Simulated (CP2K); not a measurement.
**HF/3-21G run of C4H6 (SMILES C=CC=C)**

Aim: the vertical singlet–triplet gap of C4H6 at HF/3-21G, from 2 runs. 

The calculation is run with CP2K 2026.2.

3 further runs of the same task are left out: 3 set aside as unsound or not needed.

## Step 1: The system as given

C4H6 has 10 atoms, charge 0, and is taken as a singlet. SMILES: `C=CC=C`. Geometry: relaxed at PBE0-D4/def2-TZVP. This is one conformer, not always the lowest.

Bond lengths: C1–C2 1.332 Å, C2–C3 1.449 Å, C3–C4 1.332 Å, C1–H5 1.085 Å, C1–H6 1.083 Å, C2–H7 1.088 Å, C3–H8 1.088 Å, C4–H9 1.085 Å, C4–H10 1.083 Å. Some angles: C1–C2–C3 124.1°, C2–C3–C4 124.1°, C1–C2–H7 119.5°, C3–C2–H7 116.4°, C2–C1–H5 121.2°, C2–C1–H6 121.7°, C2–C3–H8 116.4°, C4–C3–H8 119.5°, C3–C4–H9 121.2°, C3–C4–H10 121.7°.

## Step 2: The energy at HF/3-21G

Contents of run.inp:

```
&GLOBAL
 PROJECT run
 RUN_TYPE ENERGY
 PRINT_LEVEL MEDIUM
&END GLOBAL
&FORCE_EVAL
 METHOD Quickstep
 &DFT
  BASIS_SET_FILE_NAME ./3_21g.basis
  POTENTIAL_FILE_NAME POTENTIAL
  &QS
   METHOD GAPW
   EPS_DEFAULT 1.0E-10
  &END QS
  &MGRID
   CUTOFF 280
   REL_CUTOFF 50
   NGRIDS 4
  &END MGRID
  &POISSON
   PERIODIC NONE
   POISSON_SOLVER MULTIPOLE
  &END POISSON
  &SCF
   SCF_GUESS ATOMIC
   EPS_SCF 1.0E-07
   MAX_SCF 150
   ADDED_MOS 3
   &DIAGONALIZATION
    ALGORITHM STANDARD
   &END DIAGONALIZATION
   &MIXING
    METHOD DIRECT_P_MIXING
    ALPHA 0.4
   &END MIXING
  &END SCF
  &XC
   &XC_FUNCTIONAL NONE
   &END XC_FUNCTIONAL
   &HF
    FRACTION 1
    &SCREENING
     EPS_SCHWARZ 1.0E-10
    &END SCREENING
    &MEMORY
     MAX_MEMORY 1050
    &END MEMORY
   &END HF
  &END XC
  &PRINT
   &MOMENTS
    PERIODIC F
    REFERENCE COM
    MAX_MOMENT 1
   &END MOMENTS
   &MO ON
    ENERGIES T
    OCCUPATION_NUMBERS T
    NDIGITS 6
    &EACH
     QS_SCF 0
    &END EACH
    ADD_LAST NUMERIC
   &END MO
   &LOWDIN ON
   &END LOWDIN
   &HIRSHFELD OFF
   &END HIRSHFELD
   &MO_MOLDEN ON
    NDIGITS 8
   &END MO_MOLDEN
  &END PRINT
 &END DFT
 &SUBSYS
  &CELL
   ABC 11.2 10 11.1
   PERIODIC NONE
  &END CELL
  &COORD
   C     -1.238700     0.817200    -1.071400
   C     -0.552400     0.453400     0.010700
   C      0.569100    -0.463500    -0.010200
   C      1.255300    -0.827500     1.072000
   H     -0.984700     0.433100    -2.054200
   H     -2.072000     1.506400    -1.011400
   H     -0.830800     0.855200     0.982800
   H      0.847600    -0.865200    -0.982300
   H      1.001000    -0.443600     2.054900
   H      2.088600    -1.516600     1.012000
  &END COORD
  &TOPOLOGY
   &CENTER_COORDINATES
   &END CENTER_COORDINATES
  &END TOPOLOGY
  &KIND C
   BASIS_SET 3-21G
   POTENTIAL ALL
   LEBEDEV_GRID 194
   RADIAL_GRID 100
  &END KIND
  &KIND H
   BASIS_SET 3-21G
   POTENTIAL ALL
   LEBEDEV_GRID 194
   RADIAL_GRID 100
  &END KIND
 &END SUBSYS
&END FORCE_EVAL
```

Launch:

```sh
$ OMP_NUM_THREADS=1 cp2k.psmp -i run.inp > run.out 2>&1
```

Output:

```text
CP2K| version string:                                       CP2K version 2026.2
 CP2K| Input file name                                                   run.inp

 GLOBAL| Basis set file name                                       ./3_21g.basis
 GLOBAL| Potential file name                                           POTENTIAL
 GLOBAL| Coordinate file name                                      __STD_INPUT__
 GLOBAL| Method name                                                        CP2K
 GLOBAL| Project name                                                        run
 GLOBAL| Run type                                                         ENERGY
 GLOBAL| FFT library                                                       FFTW3
 GLOBAL| Diagonalization library                                       ScaLAPACK
 GLOBAL| Global print level                                               MEDIUM
 GLOBAL| Total number of message passing processes                             1
 GLOBAL| Number of threads for this process                                    1
 GLOBAL| CPU model name                                                  UNKNOWN

 CELL| Volume [angstrom^3]:                                          1243.200000
 CELL| Vector a [angstrom]:      11.200     0.000     0.000   |a| =    11.200000
 CELL| Vector b [angstrom]:       0.000    10.000     0.000   |b| =    10.000000
 CELL| Vector c [angstrom]:       0.000     0.000    11.100   |c| =    11.100000
 CELL| Angle (b,c), alpha [degree]:                                    90.000000
 CELL| Angle (a,c), beta  [degree]:                                    90.000000
 CELL| Angle (a,b), gamma [degree]:                                    90.000000
 CELL| Numerically orthorhombic:                                             YES
 CELL| Periodicity                                                          NONE

 GENERATE|  Preliminary Number of Bonds generated:                             0
 GENERATE|  Achieved consistency in connectivity generation.

 PW_GRID| Information for grid number                                          1
 PW_GRID| Cutoff [a.u.]                                                     25.4
 PW_GRID| spherical cutoff:                                                   NO
 PW_GRID|   Bounds   1              0      49                Points:          50
 PW_GRID|   Bounds   2              0      49                Points:          50
 PW_GRID|   Bounds   3              0      49                Points:          50
 PW_GRID| Volume element (a.u.^3)  0.6712E-01     Volume (a.u.^3)      8389.5296
 PW_GRID| Grid span                                                    HALFSPACE

 DFT| Spin restricted Kohn-Sham (RKS) calculation                            RKS
 DFT| Multiplicity                                                             1
 DFT| Number of spin states                                                    1
 DFT| Charge                                                                   0
 DFT| Self-interaction correction (SIC)                                       NO
 DFT| Cutoffs: density                                              1.000000E-10
 DFT|          gradient                                             1.000000E-10
 DFT|          tau                                                  1.000000E-10
 DFT|          cutoff_smoothing_range                               0.000000E+00
 DFT| XC density smoothing                                                  NONE
 DFT| XC derivatives                                                          PW

 FUNCTIONAL| NO EXCHANGE-CORRELATION FUNCTIONAL USED.

[... 170 lines left out ...]
  Step     Update method      Time    Convergence         Total energy    Change
[... 1 line left out ...]
  Decoupling Energy:                                               0.0000022033
[... 2 lines left out ...]
  Decoupling Energy:                                               0.0000000298
[... 1 line left out ...]
  Decoupling Energy:                                              -0.0000009021
[... 1 line left out ...]
  Decoupling Energy:                                              -0.0000015527
[... 1 line left out ...]
  Decoupling Energy:                                              -0.0000020430
[... 1 line left out ...]
  Decoupling Energy:                                              -0.0000023968
[... 1 line left out ...]
  Decoupling Energy:                                              -0.0000026411
     7 DIIS/Diag.  0.77E-02    0.3     0.05480231      -154.0618579985  5.91E-03
  Decoupling Energy:                                              -0.0000031320
     8 DIIS/Diag.  0.17E-03    0.3     0.00020326      -154.0601311876  1.73E-03
  Decoupling Energy:                                              -0.0000031323
     9 DIIS/Diag.  0.14E-03    0.3     0.00013317      -154.0601312744 -8.68E-08
  Decoupling Energy:                                              -0.0000031313
    10 DIIS/Diag.  0.10E-03    0.3     0.00009407      -154.0601312960 -2.16E-08
  Decoupling Energy:                                              -0.0000031301
    11 DIIS/Diag.  0.15E-04    0.3     0.00001894      -154.0601313229 -2.69E-08
  Decoupling Energy:                                              -0.0000031294
    12 DIIS/Diag.  0.42E-05    0.3     0.00000693      -154.0601313236 -6.79E-10
  Decoupling Energy:                                              -0.0000031293
    13 DIIS/Diag.  0.18E-05    0.3     0.00000055      -154.0601313236 -3.16E-11
  Decoupling Energy:                                              -0.0000031292
    14 DIIS/Diag.  0.47E-06    0.3     0.00000056      -154.0601313236 -4.38E-12
  Decoupling Energy:                                              -0.0000031292
    15 DIIS/Diag.  0.11E-06    0.3     0.00000007      -154.0601313236 -4.83E-13

  *** SCF run converged in    15 steps ***

  Electronic density on regular grids:        -22.2460802907        7.7539197093
  Core density on regular grids:                5.9999999996      -24.0000000004
  Hard and soft densities (Lebedev):          -35.8993224870      -28.1454122293
  Total Rho_soft + Rho1_hard - Rho1_soft      -29.9999905483
  Total charge density (r-space):             -23.9999905487
  Total Rho_soft + Rho0_soft (g-space):         0.0000093980

  Overlap energy of the core charge distribution:               0.00001587971567
  Self energy of the core charge distribution:               -124.91383022942121
  Core Hamiltonian energy:                                    -25.81114940290883
  Hartree energy:                                              51.90489106346496
  Exchange-correlation energy:                                  0.00000000000000
  Hartree-Fock Exchange energy:                               -22.70835785120927

  GAPW| Exc from hard and soft atomic rho1:                     0.00000000000000
  GAPW| local Eh = 1 center integrals:                        -32.53170078325368

  Total energy:                                              -154.06013132361238

 MO| EIGENVALUES AND OCCUPATION NUMBERS
 MO|
 MO|  Index      Eigenvalue [a.u.]        Eigenvalue [eV]             Occupation
 MO|      1             -11.180468            -304.236012               2.000000
 MO|      2             -11.180027            -304.224016               2.000000
 MO|      3             -11.170753            -303.971641               2.000000
[... 14 lines of this table left out ...]
 MO|     18               0.282097               7.676236               0.000000
 MO| Sum:                                                              30.000000
 MO| E(Fermi):           -0.321003 a.u.         -8.734923 eV
 MO| Band gap:            0.447994 a.u.         12.190527 eV

 !-----------------------------------------------------------------------------!
                     Mulliken Population Analysis

 #  Atom  Element  Kind  Atomic population                           Net charge
       1     C        1          6.409539                             -0.409539
       2     C        1          6.246518                             -0.246518
       3     C        1          6.246519                             -0.246519
[... 6 lines of this table left out ...]
      10     H        2          0.783280                              0.216720
 # Total charge                             30.000000                  0.000000

 !-----------------------------------------------------------------------------!

 LOWDIN POPULATION ANALYSIS

 #  Atom  Element  Kind  Atomic population                           Net charge
       1     C        1          6.193363                             -0.193363
       2     C        1          6.097715                             -0.097715
       3     C        1          6.097712                             -0.097712
[... 6 lines of this table left out ...]
      10     H        2          0.900868                              0.099132
 # Total charge                             30.000000                  0.000000

 ELECTRIC/MAGNETIC MOMENTS
  Reference Point [Bohr]             10.58250478      9.44862714     10.48784359
  Charges
    Electronic=    -30.00000000    Core=    30.00000000    Total=     0.00000000
  Dipoles are based on the traditional operator.
  Dipole moment [Debye]
    X= -0.6860267E-04 Y= -0.9305126E-04 Z= -0.5928683E-04  Total=      0.0001299

 ENERGY| Total FORCE_EVAL ( QS ) energy [hartree]           -154.060131323612381

 MEMORY| Estimated peak process memory [MiB]                                 670

 -------------------------------------------------------------------------------
 ----                             MULTIGRID INFO                            ----
 -------------------------------------------------------------------------------
 count for grid        1:            658          cutoff [a.u.]          140.00
 count for grid        2:            279          cutoff [a.u.]           46.67
 count for grid        3:             91          cutoff [a.u.]           15.56
 count for grid        4:             12          cutoff [a.u.]            5.19
 total gridlevel count  :           1040

 -------------------------------------------------------------------------------
 -                                                                             -
 -                                T I M I N G                                  -
 -                                                                             -
 -------------------------------------------------------------------------------
 SUBROUTINE                       CALLS  ASD         SELF TIME        TOTAL TIME
                                MAXIMUM       AVERAGE  MAXIMUM  AVERAGE  MAXIMUM
 CP2K                                 1  1.0    0.022    0.022    4.737    4.737
 qs_energies                          1  2.0    0.000    0.000    4.437    4.437
 scf_env_do_scf                       1  3.0    0.000    0.000    4.238    4.238
 scf_env_do_scf_inner_loop           15  4.0    0.001    0.001    4.238    4.238
 qs_ks_update_qs_env                 15  5.0    0.000    0.000    2.932    2.932
 rebuild_ks_matrix                   15  6.0    0.000    0.000    2.931    2.931
 qs_ks_build_kohn_sham_matrix        15  7.0    0.002    0.002    2.931    2.931
 fft_wrap_pw1pw2                    171  9.3    0.002    0.002    2.903    2.903
 fft_wrap_pw1pw2_140                 78 10.1    0.037    0.037    2.699    2.699
 fft3d_s                            172 11.2    1.674    1.674    1.683    1.683
 qs_rho_update_rho_low               16  5.0    0.000    0.000    1.403    1.403
 calculate_rho_elec                  16  6.0    0.072    0.072    1.398    1.398
 density_rs2pw                       16  7.0    0.001    0.001    1.241    1.241
 pw_gather_s                         95 10.8    0.914    0.914    0.914    0.914
 sum_up_and_integrate                15  8.0    0.000    0.000    0.839    0.839
 -------------------------------------------------------------------------------

 -------------------------------------------------------------------------------
```

Run time: 5.1 s. Hardware: 1 thread of Arm Neoverse V2, shared host; peak memory 0.65 GiB.

(Part 1 of 2 ends here.)
